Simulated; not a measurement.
**High-frequency dielectric constant of zinc-blende BP at several levels of theory**

No measured value is used here.

```
level (code)               value  cell (Å³/atom)
-------------------  -----------  --------------
LDA         9.18 ± 0.03           11.32
BLYP        8.81 ± 0.02           12.13
PBE         9.16 ± 0.03           11.76
PBEsol                …           11.54
revPBE      9.15 ± 0.03           11.92
RPBE        9.14 ± 0.03           11.97
PBE-D3(BJ)  9.15 ± 0.02           11.45
r²SCAN             8.73           11.67
```

### Question
What belongs in the gaps?

### Answer

- PBEsol, value: 9.30 ± 0.03

A ± on a computed value is a rough bar: the spread of its extrapolation, a floor set from checks against published values, or a statistical error. Each level is taken at its own relaxed cell. Cutoffs and k meshes differ between the levels. The program's density-functional and Hartree–Fock values are scalar-relativistic unless marked +SOC, with PAW data made under PBE.
